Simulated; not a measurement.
**Match the barriers**

Saddle point of C2H5FO2, singlet (C₂H₄O₂ (CC(=O)O) + HF → C₂H₄O₂ (CC(=O)O) + HF; bonds formed: H1–F7, O5–H6; bonds broken: H1–O2, H6–F7), PBE0-D4/def2-TZVP structure:

```
10
angstrom
H -1.6616 -0.5992 -0.5941
O -0.9164 -0.8338 0.2130
C 0.0112 0.0127 0.0331
C 1.2059 -0.0202 0.9105
O -0.0506 0.8735 -0.8970
H -1.0263 0.6538 -1.4092
F -2.1009 0.0344 -1.5820
H 1.6031 0.9844 1.0432
H 1.9718 -0.6246 0.4168
H 0.9639 -0.4811 1.8655
```

Basis: def2-TZVPP, with def2-QZVPP for the basis limit; cores frozen in the correlated methods. Extrapolation: Hartree–Fock as exp(−7.88 √X), correlation as X^−2.97. Four methods, as single points on the PBE0-D4 structures, gave these electronic barriers from the start structure: 4.49, 6.68, 8.52, 17.15 kcal/mol.

Question: The methods were, in alphabetical order, HF, MP2, PBE-D4, PBE0-D4. Which gave which? (A judgement: the text doesn't fix the answer.)

Answer: The calculation gives: PBE-D4 4.49; PBE0-D4 6.68; MP2 8.52; HF 17.15 kcal/mol. For comparison, CCSD(T) at an estimated basis limit (MP2 extrapolated from triple and quadruple zeta, plus CCSD(T) − MP2 in triple zeta) gives 9.48 kcal/mol.

The T1 diagnostic stays at or below 0.016.

For scale, one of the runs: CCSD(T)/def2-TZVPP, 225 basis functions, launched by `dft run in.yaml --threads 4 --pin off --events-out ev --progress --plain --max-ram 9574MiB`. The run took 2.1 min on 4 CPU threads of an Arm Neoverse V1 (shared host), with 4.1 GiB of host memory at its peak.
